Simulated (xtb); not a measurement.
CH$_{5}$S (SMILES C[SH2+]), charge +1, singlet, at a GFN2-xTB geometry. Base run: GFN2-xTB run with xtb.

Here is a job for xtb.
```
$ xtb mol.xyz --gfn 2 --chrg 1 --uhf 0 --json

# file mol.xyz
7

C     -0.03747748     1.18530286    -0.11525700
S     -0.02095352    -0.61772925     0.15157957
H      1.25160297    -0.85395482    -0.24996242
H     -1.06827047     1.52354437    -0.03438541
H      0.54627907     1.64404919     0.67989192
H      0.37245221     1.44603148    -1.08584758
H     -0.54194256    -0.98781933    -1.04342765
```

Each row names what was changed in the base input (with any setting that the change needs).

```json
[
 {"change": "base", "ΔE vs base (eV)": "0.00", "SCF cycles": "9"},
 {"change": "charge = 2; multiplicity = 4", "ΔE vs base (eV)": "29.11", "SCF cycles": "13"},
 {"change": "charge = 3; multiplicity = 1", "ΔE vs base (eV)": "50.43", "SCF cycles": "15"},
 {"change": "charge = 1; multiplicity = 3", "ΔE vs base (eV)": "6.74", "SCF cycles": "14"},
 {"change": "charge = 2; multiplicity = 2", "ΔE vs base (eV)": "21.96", "SCF cycles": "12"},
 {"change": "charge = 0; multiplicity = 2", "ΔE vs base (eV)": "-8.95", "SCF cycles": "14"},
 {"change": "charge = 1; multiplicity = 5", "ΔE vs base (eV)": "14.35", "SCF cycles": "12"}
]
```

All states are at the same geometry, so the differences are vertical. In GFN-xTB differences between charges lack an empirical shift and aren't ionisation energies, and spin states lack spin polarisation.
